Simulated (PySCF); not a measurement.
Rock-salt KF was calculated with MP2 in PySCF (GTH pseudopotentials, Gaussian basis).

The cell has the measured lattice parameters. Conventional cell: a = 5.3440 Å, b = 5.3440 Å, c = 5.3440 Å, α = 90.00°, β = 90.00°, γ = 90.00°.

The correlation energy at a fixed k mesh 2×2×2:

| basis | value (eV/atom) |
|---|---|
| DZ | -3.2343 |
| TZ | -5.5076 |
| QZ | -6.6943 |

### Question
Taking the value to converge with the cardinal number X as X^(−3), extrapolate from the last two rows.

### Answer
With y = y∞ + c/w and weights w = 27 and 64 for the last two rows, y∞ = (w2 y2 − w1 y1)/(w2 − w1) = (64 × -6.6943 − 27 × -5.5076)/37 = -7.5603 eV/atom, which lies 0.8660 beyond the last row. Successive pairs of rows give -6.4648, -7.5603. The limit also hangs on the law assumed, so its last digits aren't firm.

The other settings are not extrapolated, so this is the limit in one setting alone.
